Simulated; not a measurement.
## Zr2N: from a trial structure to a relaxed crystal

Method: DFT PBE, scalar-relativistic, plane waves, PAW. Cutoff 420 eV, Γ-centred k mesh, Gaussian smearing, no spin polarisation in the final step.

Zr2N was placed on the 2H molybdenite structure type (P6_3/mmc, No. 194), with N in place of Mo, Zr in place of S, at a guessed volume.

```
CELL_PARAMETERS angstrom
3.03351 0.00000 0.00000
-1.51676 2.62710 0.00000
0.00000 0.00000 11.79911
ATOMIC_POSITIONS crystal
Zr 0.33333 0.66667 0.62750
Zr 0.66667 0.33333 0.12750
Zr 0.33333 0.66667 0.87250
Zr 0.66667 0.33333 0.37250
N 0.33333 0.66667 0.25000
N 0.66667 0.33333 0.75000
```

Cell and atoms relax at zero pressure; the relaxation can't lower the symmetry of the start. After a coarse first stage the cell is made exact in the group found at 0.06 Å.

Energies over the elements count from the elements' standard structures at the same level (N₂ as a molecule), with no empirical corrections.

Task: Which crystal results?

Result: It keeps P6_3/mmc (No. 194). The result has the 2H molybdenite structure. Conventional cell: a = 3.168 Å, c = 11.326 Å. Zr has 3 N at 2.34 Å; N has 6 Zr at 2.34 Å.

```
Zr N
1.0
     3.16775    0.00000    0.00000
    -1.58387    2.74335    0.00000
     0.00000    0.00000   11.32574
Zr N
4 2
Direct
  0.33333 0.66667 0.62149
  0.66667 0.33333 0.12149
  0.33333 0.66667 0.87851
  0.66667 0.33333 0.37851
  0.33333 0.66667 0.25000
  0.66667 0.33333 0.75000
```

Task: What are its volume, energy, density and gap?

Result: The volume per atom is 16.40 Å³ and the density is 6.63 g/cm³. The energy over the elements is -0.79 eV/atom. The gap on the 12×12×4 mesh is 0 eV (a metal).

The final run used a 12×12×4 mesh on its 6-atom cell and 0.10 eV smearing. The k mesh leaves about 4 meV/atom of noise in metals. Symmetry constrained the relaxation, so the result can be a saddle point. The steps took roughly 80 core-seconds in all.

Cost: 3 runs of about 1.4 core-minutes in all, on Intel Xeon Platinum 8375C (Ice Lake) (shared hosts).